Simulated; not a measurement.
# AlH3S (SMILES [AlH2][SH]): a chain of runs

Wanted: a single-point energy (singlet AlH3S, B3LYP/pcseg-1), then a single-point energy (doublet HS, UB3LYP/pcseg-1), then a single-point energy (doublet HS, UB3LYP/pcseg-1) of AlH3S and its partners. 

The results are computed with an electronic-structure code.

### 1 The system as given

AlH3S: 5 atoms, total charge 0, spin state singlet. As SMILES, `[AlH2][SH]`. Geometry: relaxed at PBE0-D4/def2-TZVP.

Bond lengths: Al1–S2 2.181 Å, Al1–H3 1.579 Å, Al1–H4 1.581 Å, S2–H5 1.344 Å. Angles: Al1–S2–H5 93.7°, S2–Al1–H3 116.5°, S2–Al1–H4 118.9°, H3–Al1–H4 124.6°.

### 2 A single-point energy at B3LYP/pcseg-1 (run 1)

The input, input.yaml:

```yaml
crystal:
  periodic: [false, false, false]
  atoms:
    - {symbol: Al, position_ang: [-0.616100, -0.064200, -0.181700]}
    - {symbol: S, position_ang: [1.129100, -0.343100, 1.096600]}
    - {symbol: H, position_ang: [-1.981700, -0.650100, 0.351100]}
    - {symbol: H, position_ang: [-0.441100, 0.696000, -1.556400]}
    - {symbol: H, position_ang: [1.959700, 0.287800, 0.249000]}
basis:
  gaussian:
    orbitals: pcseg-1.json
hamiltonian:
  xc: {name: B3LYP}
```

The basis set pcseg-1 is read from a file made from the Basis Set Exchange's data (not shown).

The run is started by

```
$ dft run input.yaml --threads 1 --pin off --max-ram 2610MiB --events-out events.jsonl --progress --plain --runs-dir runs
```

The program printed:

```text
Warning: RAYON_NUM_THREADS=1 ignored (pool sized by the plan → 1); use --threads N
Functional definition: B3LYP
  name "B3LYP"
  parameter a0 = 0.2
  parameter ax = 0.72
  parameter ac = 0.81
  exchange = (1 - a0 - ax)*slater_x + ax*b88_x + a0*exact_x
  correlation = (1 - ac)*vwn_rpa_c + ac*lyp_c
490 factors; integrals over basis functions are off by at most 1.1e-3 eV
mean field evaluation 1: about -17481.3336 eV, gradient 1.8e1 eV
mean field evaluation 2: about -17481.3413 eV, gradient 1.8e1 eV
mean field evaluation 4: about -17482.4653 eV, gradient 3.8e-1 eV
mean field evaluation 8: about -17482.4628 eV, gradient 1.3e-2 eV
mean field -17482.46280010 eV, -642.4686578648 hartree, gradient 4.7e-5 eV, S^2 0.000000; 0 other end points of the search recorded, 0 dependent functions left out
reference -17482.46304035 eV, -642.4686666939 hartree; 16, 16 occupied and 35, 35 virtual orbitals, 490 factors
Total energy: -17482.46304035 eV, -642.4686666939 hartree
```

Run time: 0.99 s. Hardware: 1 thread of Arm Neoverse V1, shared host; peak memory 0.09 GiB.

### 3 HS: a single-point energy at UB3LYP/pcseg-1 (run 2)

The input, job.yaml:

```yaml
crystal:
  periodic: [false, false, false]
  atoms:
    - symbol: S
      position_ang: [1.129100, -0.343100, 1.096600]
    - symbol: H
      position_ang: [1.959700, 0.287800, 0.249000]
basis:
  gaussian:
    orbitals: pcseg-1.json
hamiltonian:
  xc: {name: B3LYP}
magnetization:
  spin_polarized: true
  initial_magnetization: 1
```

The basis set pcseg-1 is read from a file made from the Basis Set Exchange's data (not shown).

The run is started by

```
$ dft run job.yaml --threads 1 --pin off --max-ram 2610MiB --events-out events.jsonl --progress --plain --runs-dir runs
```

The program printed, cut to the lines that bear on the results:

```text
Warning: RAYON_NUM_THREADS=1 ignored (pool sized by the plan → 1); use --threads N
[... 7 set-up lines as earlier in the session ...]
219 factors; integrals over basis functions are off by at most 1.8e-3 eV
mean field evaluation 1: about -10850.2529 eV, gradient 5.1e0 eV
mean field evaluation 2: about -10850.3634 eV, gradient 3.7e0 eV
mean field evaluation 4: about -10850.4548 eV, gradient 3.5e-1 eV
mean field evaluation 8: about -10850.4710 eV, gradient 2.6e-3 eV
mean field -10850.47096620 eV, -398.7474532945 hartree, gradient 4.9e-5 eV, S^2 0.752642; 0 other end points of the search recorded, 0 dependent functions left out
reference -10850.47112883 eV, -398.7474592711 hartree; 9, 8 occupied and 14, 15 virtual orbitals, 219 factors
Total energy: -10850.47112883 eV, -398.7474592711 hartree
```

It took 0.4 s on 1 thread of Arm Neoverse V1, shared host; peak memory 0.091 GiB.

### 4 HS among ghost functions: a single-point energy at UB3LYP/pcseg-1 (with ghost functions) (run 3)

The input, input.yaml:

```yaml
crystal:
  periodic: [false, false, false]
  atoms:
    - {symbol: S, position_ang: [1.129100, -0.343100, 1.096600]}
    - {symbol: H, position_ang: [1.959700, 0.287800, 0.249000]}
basis:
  gaussian:
    orbitals: pcseg-1.json
    ghost_atoms: [{symbol: Al, position_ang: [-0.616100, -0.064200, -0.181700]}, {symbol: H, position_ang: [-1.981700, -0.650100, 0.351100]}, {symbol: H, position_ang: [-0.441100, 0.696000, -1.556400]}]
magnetization:
  spin_polarized: true
  initial_magnetization: 1
hamiltonian:
  xc: {name: B3LYP}
```

The basis set pcseg-1 is read from a file made from the Basis Set Exchange's data (not shown).

The run is started by

```
$ dft run input.yaml --threads 1 --pin off --max-ram 2610MiB --events-out events.jsonl --progress --plain --runs-dir runs
```

The program printed, cut to the lines that bear on the results:

```text
Warning: RAYON_NUM_THREADS=1 ignored (pool sized by the plan → 1); use --threads N
[... 7 set-up lines as earlier in the session ...]
514 factors; their error is unknown
mean field evaluation 1: about -10850.2065 eV, gradient 5.2e0 eV
mean field evaluation 2: about -10850.3171 eV, gradient 3.8e0 eV
mean field evaluation 4: about -10850.4099 eV, gradient 1.8e-1 eV
mean field evaluation 8: about -10850.4888 eV, gradient 7.0e-3 eV
mean field evaluation 16: about -10850.4888 eV, gradient 7.1e-5 eV
mean field evaluation 32: about -10850.4810 eV, gradient 9.4e-1 eV
mean field -10850.48875249 eV, -398.7481069287 hartree, gradient 8.9e-6 eV, S^2 0.752837; 2 other end points of the search recorded, 0 dependent functions left out
reference -10850.48895464 eV, -398.7481143575 hartree; 9, 8 occupied and 42, 43 virtual orbitals, 514 factors
Total energy: -10850.48895464 eV, -398.7481143575 hartree
```

It took 6 s on 1 thread of Arm Neoverse V1, shared host; peak memory 0.12 GiB.

### 5 Results

| quantity | value |
| --- | --- |
| run 1, B3LYP/pcseg-1: total energy | -642.46867 Eh |
| HS: total energy | -398.74746 Eh |
| HS: ⟨S²⟩ | 0.753 |
| HS among ghost functions: total energy | -398.74811 Eh |
| HS among ghost functions: ⟨S²⟩ | 0.753 |
